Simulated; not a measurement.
Input file for the program: R-wB97X-V/def2-TZVPPD on H2O (SMILES O) with ghost functions, monomers drawn apart or pushed together. Files ending in .json are basis or fitting sets from the Basis Set Exchange.

Input:
```yaml
crystal:
  periodic: [false, false, false]
  atoms:
    - {symbol: O, position_ang: [0.86554474, 0.07802397, 2.32343097]}
    - {symbol: H, position_ang: [0.49446224, -0.79835655, 2.49877712]}
    - {symbol: H, position_ang: [0.22989571, 0.73299793, 2.64428528]}
basis:
  gaussian:
    orbitals: def2-TZVPPD.json
    ghost_atoms:
      - {symbol: B, position_ang: [1.22284798, 0.28758192, 0.80215111]}
      - {symbol: Ge, position_ang: [-0.61922060, -0.01846758, -0.12897739]}
      - {symbol: H, position_ang: [2.03320530, -0.56622599, 0.58764307]}
      - {symbol: H, position_ang: [1.62735527, 1.41308246, 0.76436332]}
      - {symbol: H, position_ang: [-0.56440854, 0.02659387, -1.67015228]}
      - {symbol: H, position_ang: [-1.24588378, -1.39665935, 0.23701645]}
      - {symbol: H, position_ang: [-1.70654344, 1.01015974, 0.29427011]}
hamiltonian:
  xc: {name: wB97X-V}
scf: {lower_state_search: off}
```

Output:

```
WARN dft: RAYON_NUM_THREADS=1 ignored (pool sized by the plan → 1); use --threads N
Functional definition: wB97X-V
these checks for a lower state are left out or cut short: stability, starts, cluster_reference, orbital_swaps, neighbouring_geometries, increment
integrals: 0.23 GiB planned
1071 factors; their error is unknown
integrals: 0.26 GiB planned
354 factors; integrals over basis functions are off by at most 4.1e-5 eV
mean field: 1.60 GiB planned
mean field evaluation 1: about -2076.8900 eV, gradient 4.4e1 eV
mean field evaluation 2: about -2076.3610 eV, gradient 4.9e1 eV
mean field evaluation 4: about -2079.9515 eV, gradient 2.8e-1 eV
mean field evaluation 8: about -2079.9539 eV, gradient 2.2e-2 eV
mean field -2079.95389536 eV, -76.4368958111 hartree, gradient 6.6e-6 eV, S^2 0.000000; 0 other end points of the search recorded, 0 dependent functions left out
reference -2079.95389359 eV, -76.4368957460 hartree; 5, 5 occupied and 245, 245 virtual orbitals, 1071 factors
Total energy: -2079.95389359 eV, -76.4368957460 hartree
Checks for a lower state left out: stability, starts, cluster_reference, orbital_swaps, neighbouring_geometries, increment
```

The run converged.

Cost: roughly 12 core-seconds.
